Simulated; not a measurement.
Input:
A basis named .json is the Basis Set Exchange file of that set.

Input:
```yaml
crystal:
  periodic: [false, false, false]
  atoms:
    - {symbol: C, position_ang: [-0.00526853, -0.07818118, 0.25668291]}
    - {symbol: C, position_ang: [0.21432733, -0.71945097, -0.90441436]}
    - {symbol: C, position_ang: [-0.06417696, 0.73770674, -1.00647025]}
    - {symbol: C, position_ang: [-0.11661065, -0.06504015, 1.60843093]}
    - {symbol: H, position_ang: [0.43553374, -1.62494026, -1.43935488]}
    - {symbol: H, position_ang: [0.75052162, 1.42463687, -1.23460956]}
    - {symbol: H, position_ang: [-1.03194270, 1.07391313, -1.37801979]}
    - {symbol: H, position_ang: [0.01552548, -0.97202136, 2.18420501]}
    - {symbol: H, position_ang: [-0.33926529, 0.84820500, 2.14240385]}
basis:
  gaussian:
    orbitals: aug-cc-pVTZ
    fitting: {mean_field: def2-universal-jkfit, correlation: aug-cc-pVTZ-RIFIT.json}
magnetization: {spin_polarized: true, initial_magnetization: 1}
correlation: {method: mp2, electrons: outside_noble_gas}
```

Task: What final total energy does it print?

Result: -154.93449 Eh (RI-MP2/aug-cc-pVTZ). The basis has 299 functions.

It need not be the lowest isomer of its formula.

The determinant is spin-contaminated: <S^2> is 0.94 against 0.75 for a pure state.
